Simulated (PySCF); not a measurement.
A molecule or molecular ion has these computed properties:

```
Quantity                                                                                                Result
--------------------------------------------------------------------------------------------------  ----------
orbital gap (PBE/def2-TZVPD, PySCF; gas phase, geometry B3LYP-D3(BJ)/def2-TZVPD)                       5.08 eV
mean static polarisability (PBE/def2-TZVPD, PySCF; gas phase, geometry B3LYP-D3(BJ)/def2-TZVPD)     20.7 bohr³
mean static polarisability (PBE0/def2-TZVPD, PySCF; gas phase, geometry B3LYP-D3(BJ)/def2-TZVPD)    20.3 bohr³
highest occupied level (PBE/def2-TZVPD, PySCF; gas phase, geometry B3LYP-D3(BJ)/def2-TZVPD)          -16.34 eV
highest occupied level (PBE0/def2-TZVPD, PySCF; gas phase, geometry B3LYP-D3(BJ)/def2-TZVPD)         -17.72 eV
highest occupied level (M06-2X/def2-TZVPD, PySCF; gas phase, geometry B3LYP-D3(BJ)/def2-TZVPD)       -18.97 eV
mean static polarisability (M06-2X/def2-TZVPD, PySCF; gas phase, geometry B3LYP-D3(BJ)/def2-TZVPD)  20.0 bohr³
orbital gap (M06-2X/def2-TZVPD, PySCF; gas phase, geometry B3LYP-D3(BJ)/def2-TZVPD)                    9.63 eV
orbital gap (PBE0/def2-TZVPD, PySCF; gas phase, geometry B3LYP-D3(BJ)/def2-TZVPD)                      7.49 eV
```

Task: Identify it.
A. H6GeSi (SMILES [SiH3][GeH3])
B. O2Si (SMILES O=[Si]=O)
C. H5GeSi⁺, a cation of charge +1 (SMILES [SiH2+][GeH3])
D. H3Si⁺, a cation of charge +1 (SMILES [SiH3+])

Result: D, the cation H3Si⁺ (SMILES [SiH3+]), whose positive charge pulls its levels far down. The others differ: O2Si (SMILES O=[Si]=O) has highest occupied level -8.46 eV (PBE/def2-TZVPD, PySCF; gas phase, geometry ωB97X-D3(BJ)/def2-TZVP) and highest occupied level -11.61 eV (M06-2X/def2-TZVPD, PySCF; gas phase, geometry ωB97X-D3(BJ)/def2-TZVP); the cation H5GeSi⁺ (SMILES [SiH2+][GeH3]) has orbital gap 3.14 eV (PBE/def2-TZVPD, PySCF; gas phase, geometry B3LYP-D3(BJ)/def2-TZVP) and highest occupied level -13.33 eV (PBE/def2-TZVPD, PySCF; gas phase, geometry B3LYP-D3(BJ)/def2-TZVP); H6GeSi (SMILES [SiH3][GeH3]) has highest occupied level -7.20 eV (PBE/def2-TZVPD, PySCF; gas phase, geometry PBE0-D3(BJ)/def2-TZVP) and highest occupied level -8.29 eV (PBE0/def2-TZVPD, PySCF; gas phase, geometry PBE0-D3(BJ)/def2-TZVP).
